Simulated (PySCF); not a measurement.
Gas-phase reaction: 2 BO + 3 H₂ → 2 BH₃ + O₂

Energies from PySCF, thermal terms from the rigid-rotor harmonic-oscillator model, ideal gas at 1 bar. The comparison is the NASA 1993 polynomial table, which mixes measured and estimated data. After a fit of one offset per element over all species, the range-separated, M06-2X, PBE0/def2-QZVP and CCSD(T)/def2-TZVPP enthalpies, where run, lie to one side of the table for BO (+18 kJ/mol): a fault of the table's entry, another state or a shared error of the levels is possible; this was not checked at source. † marks an energy on the PBE0/def2-TZVP geometry and frequencies; other levels use their own. 6-31G* has spherical d functions here. Open shells (unrestricted): BO (multiplicity 2), O₂ (multiplicity 3); the rest are closed-shell singlets. B3LYP is the form with VWN-RPA correlation. For this reaction the table lies outside the span of B3LYP, CCSD(T), M06-2X, MP2, PBE0, r2SCAN, ωB97M-V, ωB97X-V in their largest bases here; which side is off was not settled. The harmonic model lacks anharmonicity and excited electronic states, which grow with temperature; levels with a mode under 35 cm⁻¹ are left out. The table's entry may be an old estimate for BO, BH₃ (not checked at source).

```csv
level,"ΔH°(298 K), kJ",minus table,"ΔG°(1400 K), kJ"
table,213.4,-,549.8
B3LYP/6-31G*,109.0,-104.4,439.0
B3LYP/def2-TZVP†,139.4,-74.0,469.1
BLYP/def2-TZVP†,170.0,-43.4,499.7
PBE/def2-SVP,141.1,-72.3,469.7
PBE0/def2-QZVP†,122.2,-91.2,451.8
PBE0/def2-TZVP,116.2,-97.2,445.9
LDA/def2-TZVP†,124.5,-88.9,454.2
ωB97M-V/def2-TZVP†,129.1,-84.3,458.8
```
